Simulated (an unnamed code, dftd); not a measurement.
Reaction: H2S2 (SMILES SS) → 2 HS (SMILES [SH], doublet) (the S-S bond breaks)
Each species at its own B3LYP-D3(BJ)/def2-TZVP minimum (unnamed code).

Wanted: bond dissociation energy (enthalpy at 298 K, B3LYP-D3(BJ) rigid-rotor harmonic-oscillator terms), in kJ/mol. Open shells are spin-unrestricted; no spin-orbit coupling. CBS(X,Y): correlation extrapolated as X^-3, Hartree-Fock from the larger set (Q,5: extrapolated as (X+1)exp(-9√X)). A bracket is a step between two methods taken in the basis named. The functionals are non-relativistic, so their misses hold any scalar relativity. '+ core + X2C': CCSD(T) terms for core correlation (cc-pwCVTZ, 1s frozen past Ne) and scalar relativity (cc-pVTZ-DK).

Compared with CCSD(T)/CBS(cc-pV(Q+d)Z,cc-pV(5+d)Z) + [CCSDT(Q) - CCSD(T)]/cc-pV(T+d)Z + [CCSDTQ - CCSDT(Q)]/cc-pV(D+d)Z + core + X2C (unnamed code): 273.4 kJ/mol.

Q: Rank these levels by how close they come to it, closest first: r2SCANh/def2-TZVPD (unnamed code); PBE0-D3(BJ)/def2-TZVPD (unnamed code + dftd3); B3LYP-D3(BJ)/def2-TZVPD (unnamed code + dftd3).

A: PBE0-D3(BJ)/def2-TZVPD (273.8 kJ/mol, difference 0.4), r2SCANh/def2-TZVPD (259.7 kJ/mol, difference -13.7), B3LYP-D3(BJ)/def2-TZVPD (258.3 kJ/mol, difference -15.1)
